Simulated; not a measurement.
Mulliken charges of C3H5O, SMILES `[CH2]C1CO1` radical from PBE/def2-TZVPP (PBE0-D4/def2-TZVP geometry).

| atom | x (Å) | y (Å) | z (Å) | charge (e) |
| --- | --- | --- | --- | --- |
| C1 | -0.041 | 1.284 | -0.463 | -0.242 |
| C2 | 0.496 | 0.079 | 0.125 | 0.055 |
| C3 | -0.287 | -1.171 | 0.211 | 0.017 |
| O4 | -0.105 | -0.374 | 1.354 | -0.274 |
| H5 | -1.094 | 1.511 | -0.358 | 0.099 |
| H6 | 0.597 | 1.968 | -1.004 | 0.103 |
| H7 | 1.578 | -0.033 | 0.110 | 0.098 |
| H8 | 0.241 | -2.123 | 0.205 | 0.073 |
| H9 | -1.296 | -1.187 | -0.197 | 0.070 |

Q: By hand: the dipole of these point charges (1 e Å = 4.8032 D).

A: Σ q r = (0.096, -0.113, -0.375) e Å, of length 0.403 e Å = 1.94 D.

Q: How does the dipole of the full density compare? (Estimate.)

A: the program gave: (0.060, -0.083, -0.325) e Å, 1.64 D; the point charges give 1.18 times that, at 4° from its direction.

Point charges leave out the atoms' own dipoles, such as those of lone pairs, and Mulliken's split depends on the basis, so the two needn't agree.

Wall-clock times of runs on this molecule (9 atoms): PBE0-D4/def2-TZVPP single point, 0.95 s; PBE0-D4/def2-TZVP relaxation, 6 s; PBE0-D4/def2-TZVP vibrational analysis, 32 s. They ran on 4 threads of AMD EPYC 9R45. The hosts were shared, and the program was a development build.
